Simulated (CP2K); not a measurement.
# BSiH5F− (SMILES [BH3-][SiH2]F) at GFN1-xTB

Aim: the energy difference between two shapes of BSiH5F− at GFN1-xTB, from 2 runs. 

The calculation is run with CP2K 2026.2.

## (1) The structure to begin with

The species is BSiH5F− (8 atoms), meant as a singlet with charge -1. As SMILES, `[BH3-][SiH2]F`. The coordinates come from a GFN2-xTB relaxation.

Bond lengths: B1–Si2 1.959 Å, Si2–F3 1.676 Å, B1–H4 1.229 Å, B1–H5 1.225 Å, B1–H6 1.225 Å, Si2–H7 1.499 Å, Si2–H8 1.499 Å. Some angles: B1–Si2–F3 117.8°, B1–Si2–H7 122.1°, B1–Si2–H8 122.1°, F3–Si2–H7 95.2°, F3–Si2–H8 95.2°, Si2–B1–H4 109.4°, Si2–B1–H5 111.8°, Si2–B1–H6 111.9°, H7–Si2–H8 98.2°, H4–B1–H5 107.7°.

## (2) A single-point energy at GFN1-xTB

job.inp

```
&GLOBAL
 PROJECT_NAME job
 RUN_TYPE ENERGY
 PRINT_LEVEL MEDIUM
&END GLOBAL
&FORCE_EVAL
 METHOD QS
 &DFT
  CHARGE -1
  ! Quickstep
  &QS
   METHOD XTB
   EPS_DEFAULT 1.0E-10
   &XTB
    GFN_TYPE 1
    CHECK_ATOMIC_CHARGES F
   &END XTB
  &END QS
  &POISSON
   PERIODIC NONE
   POISSON_SOLVER ANALYTIC
  &END POISSON
  ! self-consistent field
  &SCF
   SCF_GUESS ATOMIC
   EPS_SCF 1.0E-06
   MAX_SCF 30
   &OT
    MINIMIZER DIIS
    PRECONDITIONER FULL_ALL
   &END OT
   &OUTER_SCF
    EPS_SCF 1.0E-06
    MAX_SCF 10
   &END OUTER_SCF
  &END SCF
  ! extra output
  &PRINT
   &MOMENTS
    PERIODIC F
    REFERENCE COM
    MAX_MOMENT 1
   &END MOMENTS
   &MO_CUBES
    NLUMO 5
    NHOMO -1
    WRITE_CUBE F
   &END MO_CUBES
   &HIRSHFELD OFF
   &END HIRSHFELD
  &END PRINT
 &END DFT
 ! structure
 &SUBSYS
  &CELL
   ABC 20 19.7 19.3
   PERIODIC NONE
  &END CELL
  &COORD
   B     -0.740770     0.722610    -0.406720
   Si     0.517920    -0.591180     0.319790
   F      2.138100    -0.167390     0.389040
   H     -1.878770     0.258760    -0.374290
   H     -0.486140     1.000820    -1.571800
   H     -0.743710     1.760960     0.242560
   H      0.441300    -1.066560     1.738920
   H      0.752070    -1.918020    -0.337500
  &END COORD
  &TOPOLOGY
   &CENTER_COORDINATES
   &END CENTER_COORDINATES
  &END TOPOLOGY
 &END SUBSYS
&END FORCE_EVAL
```

Run with:

```console
OMP_NUM_THREADS=1 cp2k.psmp -i job.inp -o job.out
```

Output:

```text
CP2K| version string:                                       CP2K version 2026.2
[...]
 GLOBAL| Method name                                                        CP2K
[...]
 GLOBAL| Run type                                                         ENERGY
[...]
                             - Atoms:                                          8
[...]
                             - Spherical basis functions:                     27
[...]
 Number of electrons:                                                         20
[...]
     1 OT DIIS     0.15E+00    0.0     0.05626626       -11.3386376551 -1.13E+01
[...]
     9 OT DIIS     0.15E+00    0.0     0.00000023       -11.3761437035 -4.81E-11
  *** SCF run converged in     9 steps ***
[...]
 TB_DIPOLE| Moment [Debye]          2.30881291      -1.61043411       1.00616348
 TB_DIPOLE| Derivative [a.u.]       0.00000000       0.00000000       0.00000000
[...]
 ENERGY| Total FORCE_EVAL ( QS ) energy [hartree]            -11.376143703498071
[...]
```

It took 1.1 s on 1 thread of Intel Xeon 6975P-C (Granite Rapids), shared host; peak memory 0.19 GiB.

## (3) The distorted shape, same level

calc.inp

```
&GLOBAL
  PROJECT calc
  RUN_TYPE ENERGY
  PRINT_LEVEL MEDIUM
&END GLOBAL

&FORCE_EVAL
  METHOD Quickstep
  &DFT
    CHARGE -1
    MULTIPLICITY 1
    &QS
      METHOD XTB
      EPS_DEFAULT 1.0E-10
      &XTB
        GFN_TYPE 1
        CHECK_ATOMIC_CHARGES F
      &END XTB
    &END QS
    &POISSON
      PERIODIC NONE
      POISSON_SOLVER ANALYTIC
    &END POISSON
    &SCF
      SCF_GUESS ATOMIC
      EPS_SCF 1.0E-06
      MAX_SCF 30
      &OT ON
        MINIMIZER DIIS
        PRECONDITIONER FULL_ALL
      &END OT
      &OUTER_SCF
        EPS_SCF 1.0E-06
        MAX_SCF 10
      &END OUTER_SCF
    &END SCF
    &PRINT
      &MOMENTS
        PERIODIC F
        REFERENCE COM
        MAX_MOMENT 1
      &END MOMENTS
      &MO_CUBES
        NLUMO 5
        NHOMO -1
        WRITE_CUBE F
      &END MO_CUBES
      &HIRSHFELD OFF
      &END HIRSHFELD
    &END PRINT
  &END DFT
  &SUBSYS
    &CELL
      ABC [angstrom] 20 19.6 19.3
      PERIODIC NONE
    &END CELL
    &COORD
      B     -0.725949     0.709208    -0.415721
      Si     0.519697    -0.614306     0.320715
      F      2.136932    -0.164640     0.412874
      H     -1.912205     0.253849    -0.397746
      H     -0.459335     1.013123    -1.548511
      H     -0.751330     1.734992     0.272182
      H      0.465885    -1.073627     1.741603
      H      0.758259    -1.914333    -0.351638
    &END COORD
    &TOPOLOGY
      &CENTER_COORDINATES
      &END CENTER_COORDINATES
    &END TOPOLOGY
  &END SUBSYS
&END FORCE_EVAL
```

Run with:

```console
OMP_NUM_THREADS=1 cp2k.psmp calc.inp > calc.out
```

Output:

```text
CP2K| version string:                                       CP2K version 2026.2
[...]
 GLOBAL| Method name                                                        CP2K
[...]
 GLOBAL| Run type                                                         ENERGY
[...]
                             - Atoms:                                          8
[...]
                             - Spherical basis functions:                     27
[...]
 Number of electrons:                                                         20
[...]
     1 OT DIIS     0.15E+00    0.0     0.05710522       -11.3373393665 -1.13E+01
[...]
     9 OT DIIS     0.15E+00    0.0     0.00000022       -11.3756837426 -5.84E-11
  *** SCF run converged in     9 steps ***
[...]
 TB_DIPOLE| Moment [Debye]          2.37940478      -1.69269794       0.97085190
 TB_DIPOLE| Derivative [a.u.]       0.00000000       0.00000000       0.00000000
[...]
 ENERGY| Total FORCE_EVAL ( QS ) energy [hartree]            -11.375683742634736
[...]
```

Wall time 1.1 s (1 thread of Intel Xeon 6975P-C (Granite Rapids), shared host); peak memory 0.2 GiB.

## (4) What came out

Level: GFN1-xTB.

```
                              quantity         value
             first shape: total energy  -11.37614 Eh
              first shape: HOMO energy      -5.45 eV
        first shape: dispersion energy  -4.60 kJ/mol
         distorted shape: total energy  -11.37568 Eh
          distorted shape: HOMO energy      -5.46 eV
    distorted shape: dispersion energy  -4.61 kJ/mol
energy change with the atoms displaced      0.013 eV
```

What this shows: With the atoms displaced the energy rises by 0.01 eV (0.3 kcal/mol). The first shape isn't relaxed at this level, so the change isn't measured from a minimum.
